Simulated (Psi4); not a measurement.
# HF (hydrogen fluoride) at CCSD(T)/6-31+G(d,p) (spherical functions, sweep point 5)

Aim: the vertical ionisation energy of HF (hydrogen fluoride) at CCSD(T)/6-31+G** (spherical functions, sweep point 5), from 2 runs. The job is set up through a Python script.

The calculation is run with Psi4 1.11.

**1. The molecule**

The species is HF (2 atoms), meant as a singlet with charge 0. As SMILES, `F`. Geometry: relaxed at PBE0-D4/def2-TZVP.

Bond lengths: F1–H2 0.920 Å.

**2. A single-point energy at CCSD(T)/6-31+G(d,p) (spherical functions, sweep point 5)**

Contents of job.py:

```python
import psi4

psi4.set_memory('1600 MB')
psi4.set_num_threads(1)
psi4.core.set_output_file('run.log', False)

molecule = psi4.geometry("""
F     -0.390000     0.144600    -0.196400
H      0.390000    -0.144600     0.196400
units angstrom
symmetry c1
""")

psi4.set_options({
    'basis': '6-31+G**',
    'puream': True,
    'scf_type': 'pk',
    'num_frozen_docc': 1,
})

E = psi4.energy('ccsd(t)')
print(f'total energy {E:.8f} hartree = {E * 27.211386:.5f} eV')
```

Started as:

```console
$ python job.py
```

run.log:

```text
[...]
  Running in c1 symmetry.
[...]
  Nuclear repulsion =    5.176952311050555
[...]
  Multiplicity = 1
[...]
  Nalpha       = 5
  Nbeta        = 5
[...]
    Number of basis functions: 23
[...]
   @RHF iter   1:   -99.98528458075305   -3.57440e-01   1.36797e-02 ADIIS/DIIS
[...]
   @RHF iter   9:  -100.02245944015790   -5.11591e-13   2.92822e-09 DIIS
[...]
    Orbital Energies [Eh]
    ---------------------
    Doubly Occupied:
       1A    -26.307758     2A     -1.604475     3A     -0.768452
       4A     -0.650712     5A     -0.650712
[...]
  @RHF Final Energy:  -100.02245944015790
   => Energetics <=
    Nuclear Repulsion Energy =              5.1769523110505551
    One-Electron Energy =                -150.4346045384704667
    Two-Electron Energy =                  45.2351927872620223
    Total Energy =                       -100.0224594401579026
[...]
 Multipole Moments:
 ------------------------------------------------------------------------------------
     Multipole            Electronic (a.u.)      Nuclear  (a.u.)        Total (a.u.)
 ------------------------------------------------------------------------------------
 L = 1.  Multiply by 2.5417464519 to convert [e a0] to [Debye]
 Dipole X            :         -0.0000000           -0.0000000           -0.0000000
 Dipole Y            :          0.0000000            0.0000000            0.0000000
 Dipole Z            :         -0.0459647            0.8627082            0.8167435
 Magnitude           :                                                    0.8167435
[...]
      * MP2 total energy                      = -100.213197893965003
[...]
      * CCSD total energy                     = -100.216164309923954
[...]
      * CCSD(T) total energy                  = -100.218985820683443
```

The script printed:

```text
total energy -100.21898582 hartree = -2727.09751 eV
```

Run time: 2.5 s. Hardware: 1 thread of AMD EPYC 9R45 (Zen 5), shared host; peak memory 0.2 GiB.

**3. The doublet cation, same level**

Contents of fh.py:

```python
import psi4

psi4.set_memory('1600 MB')
psi4.set_num_threads(1)
psi4.set_output_file('psi4.out', False)

molecule = psi4.geometry("""
1 2
F     -0.390000     0.144600    -0.196400
H      0.390000    -0.144600     0.196400
symmetry c1
""")

options = {'basis': '6-31+G**', 'reference': 'uhf', 'puream': True, 'scf_type': 'pk', 'num_frozen_docc': 1, 'maxiter': 150}
psi4.set_options(options)

energy_value = psi4.energy('ccsd(t)')
print(f'ccsd(t) energy: {energy_value:.10f} Eh')
```

Started as:

```console
$ python fh.py
```

psi4.out:

```text
[...]
  Running in c1 symmetry.
[...]
  Nuclear repulsion =    5.176952311050555
[...]
  Multiplicity = 2
[...]
  Nalpha       = 5
  Nbeta        = 4
[...]
    Number of basis functions: 23
[...]
   @UHF iter   1:   -99.43233399294083    1.95511e-01   1.65859e-02 ADIIS/DIIS
[...]
   @UHF iter  11:   -99.49177112926040   -1.27898e-13   1.42155e-09 DIIS
[...]
   @S^2 Observed:                7.539138514E-01
[...]
    Orbital Energies [Eh]
    ---------------------
    Alpha Occupied:
       1A    -26.992665     2A     -2.267979     3A     -1.384110
       4A     -1.374283     5A     -1.271836
    Alpha Virtual:
       6A     -0.167660     7A     -0.004931     8A      0.001619
       9A      0.010491    10A      0.069950    11A      0.744872
      12A      1.186917    13A      1.245423    14A      1.287344
      15A      1.358471    16A      1.403226    17A      1.561476
      18A      1.567875    19A      1.622074    20A      2.391302
      21A      2.514889    22A      2.544419    23A      3.549460
[...]
  @UHF Final Energy:   -99.49177112926040
   => Energetics <=
    Nuclear Repulsion Energy =              5.1769523110505551
    One-Electron Energy =                -144.4972509154640079
    Two-Electron Energy =                  39.8285274751530594
    Total Energy =                        -99.4917711292603997
  UHF NO Occupations:
  HONO-2 :    3  A 1.9995645
  HONO-1 :    4  A 1.9986735
[...]
 Multipole Moments:
 ------------------------------------------------------------------------------------
     Multipole            Electronic (a.u.)      Nuclear  (a.u.)        Total (a.u.)
 ------------------------------------------------------------------------------------
 L = 1.  Multiply by 2.5417464519 to convert [e a0] to [Debye]
 Dipole X            :         -0.0000000           -0.0000000           -0.0000000
 Dipole Y            :          0.0000000            0.0000000            0.0000000
 Dipole Z            :          0.1006027            0.8627082            0.9633109
 Magnitude           :                                                    0.9633109
[...]
      * MP2 total energy                      =  -99.618673865092745
[...]
      * CCSD total energy                     =  -99.630834751037156
[...]
      * CCSD(T) total energy                     =  -99.632573928691571
```

On the terminal:

```text
ccsd(t) energy: -99.6325739287 Eh
```

Wall time 2.8 s (1 thread of AMD EPYC 9R45 (Zen 5), shared host); peak memory 0.2 GiB.

**4. What came out**

At CCSD(T)/6-31+G** (spherical functions, sweep point 5), 1 core orbital frozen:

| quantity | value |
| --- | --- |
| singlet HF: total energy | -100.21899 Eh |
| singlet HF: HOMO energy (Hartree–Fock orbitals) | -17.71 eV |
| singlet HF: LUMO energy (Hartree–Fock orbitals) | 5.37 eV |
| singlet HF: HOMO–LUMO gap (Hartree–Fock orbitals) | 23.08 eV |
| singlet HF: correlation energy (1 core orbital frozen) | -196.5 mEh |
| singlet HF: (T) correction | -2.82 mEh |
| singlet HF: T1 diagnostic | 0.013 |
| doublet cation: total energy | -99.63257 Eh |
| doublet cation: HOMO energy (Hartree–Fock orbitals) (highest over α and β) | -33.03 eV |
| doublet cation: LUMO energy (Hartree–Fock orbitals) (lowest over α and β) | -11.92 eV |
| doublet cation: correlation energy (1 core orbital frozen) | -140.8 mEh |
| doublet cation: (T) correction | -1.74 mEh |
| doublet cation: ⟨S²⟩ of the reference determinant | 0.754 |
| doublet cation: T1 diagnostic | 0.012 |
| vertical ionisation energy (to the doublet cation) | 15.957 eV |

**Reading.** The vertical ionisation energy comes to 15.96 eV (368 kcal/mol). The triples (singlet HF) make up 1.4 % of the correlation energy. The triples (doublet cation) make up 1.2 % of the correlation energy.
